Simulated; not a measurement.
Input file for the program: R-r2SCAN/def2-TZVPPD on CH3F (SMILES CF) with ghost functions, monomers drawn apart or pushed together. Files ending in .json are basis or fitting sets from the Basis Set Exchange.

Input:
```yaml
crystal:
  periodic: [false, false, false]
  atoms:
    - {symbol: C, position_ang: [0.01802096, -0.43236847, 3.56614830]}
    - {symbol: F, position_ang: [0.99493406, -0.34736307, 2.57411665]}
    - {symbol: H, position_ang: [-0.96099348, -0.36462840, 3.09297914]}
    - {symbol: H, position_ang: [0.12873261, -1.38763223, 4.07959491]}
    - {symbol: H, position_ang: [0.16196019, 0.39206968, 4.26478321]}
basis:
  gaussian:
    orbitals: def2-TZVPPD.json
    ghost_atoms:
      - {symbol: O, position_ang: [1.13825038, -0.00233476, -0.24024359]}
      - {symbol: C, position_ang: [0.08025441, -0.03368116, 0.23001031]}
      - {symbol: O, position_ang: [-0.99127131, -0.06134121, 0.67618702]}
hamiltonian:
  xc: {name: r2SCAN}
scf: {lower_state_search: off}
```

It printed:

```
WARN dft: RAYON_NUM_THREADS=1 ignored (pool sized by the plan → 1); use --threads N
Functional definition: r2SCAN
these checks for a lower state are left out or cut short: stability, starts, cluster_reference, orbital_swaps, neighbouring_geometries, increment
integrals: 0.14 GiB planned
1068 factors; their error is unknown
mean field: 1.14 GiB planned
mean field evaluation 1: about -3799.4073 eV, gradient 3.7e1 eV
mean field evaluation 2: about -3798.5930 eV, gradient 4.2e1 eV
mean field evaluation 4: about -3802.3569 eV, gradient 2.3e0 eV
mean field evaluation 8: about -3802.3453 eV, gradient 4.3e-2 eV
mean field -3802.34528803 eV, -139.7336120129 hartree, gradient 8.1e-6 eV, S^2 0.000000; 0 other end points of the search recorded, 0 dependent functions left out
reference -3802.34530032 eV, -139.7336124645 hartree; 9, 9 occupied and 236, 236 virtual orbitals, 1068 factors
Total energy: -3802.34530032 eV, -139.7336124645 hartree
Checks for a lower state left out: stability, starts, cluster_reference, orbital_swaps, neighbouring_geometries, increment
```

The calculation finished and met its thresholds.

Cost: very roughly 2.0 core-seconds.
